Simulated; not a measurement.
in.yaml

```yaml
crystal:
  periodic: [false, false, false]
  atoms:
    - {symbol: Cl, position_ang: [0.000000, 0.000000, 0.000000]}
    - {symbol: H, position_ang: [0.000000, 0.000000, 2.149000]}
basis:
  gaussian: {orbitals: cc-pVDZ}
total_charge: 1
magnetization: {spin_polarized: true, initial_magnetization: 1}
hamiltonian: {xc: {name: wB97M-V}}
output: {forces: true, orbitals: {seedname: orbitals}}
```

```sh
$ dft run in.yaml --threads 1 --pin off --events-out ev --progress --plain --max-ram 2393MiB
```

**Question.** Roughly how long does this take on 1 thread of Arm Neoverse V1, shared host, and how much host memory?

**Answer.** 2.4 s wall and 0.13 GiB.

```
  # Of w^i u^j: cxij and so on, Table III.
  gx(w, u) = 1 - cx + cx01*u + cx10*w
  gss(w, u) = css00 + css04*u^4 + css10*w + css20*w^2 + css43*w^4*u^3
  gos(w, u) = cos00 + cos10*w + (cos20 + cos21*u)*w^2 + (cos60 + cos61*u)*w^6
      + integral(e_c_pw_mod_opposite_spin*gos(b97_w_opposite, b97_u_opposite)) + vv10(b, c)
238 factors; integrals over basis functions are off by at most 1.8e-3 eV
62 factors; integrals over basis functions are off by at most 4.2e-5 eV
mean field evaluation 1: about -12521.0769 eV, gradient 1.5e1 eV
mean field evaluation 2: about -12522.3917 eV, gradient 1.2e1 eV
mean field evaluation 4: about -12523.2620 eV, gradient 4.3e-1 eV
mean field evaluation 8: about -12523.2863 eV, gradient 1.7e-1 eV
mean field evaluation 16: about -12523.2882 eV, gradient 3.0e-3 eV
mean field -12523.28818547 eV, -460.2223522266 hartree, gradient 9.2e-6 eV, S^2 0.818248; 2 other end points of the search recorded, 0 dependent functions left out
the calculation of the forces begins
reference -12523.28820632 eV, -460.2223529926 hartree; 9, 8 occupied and 14, 15 virtual orbitals, 238 factors
Total energy: -12523.28820632 eV, -460.2223529926 hartree
Atom 0 at     0.000000     0.000000     0.000000 Å, force    -0.000000     0.000000     2.745298 eV/Å
Atom 1 at     0.000000     0.000000     2.149000 Å, force     0.000000    -0.000000    -2.745298 eV/Å
Dipole moment:     0.000000     0.000000     0.932239 e Å
```

Forces (eV/Å):
```
Cl   0.000  0.000  2.745
H    0.000  0.000 -2.745
```
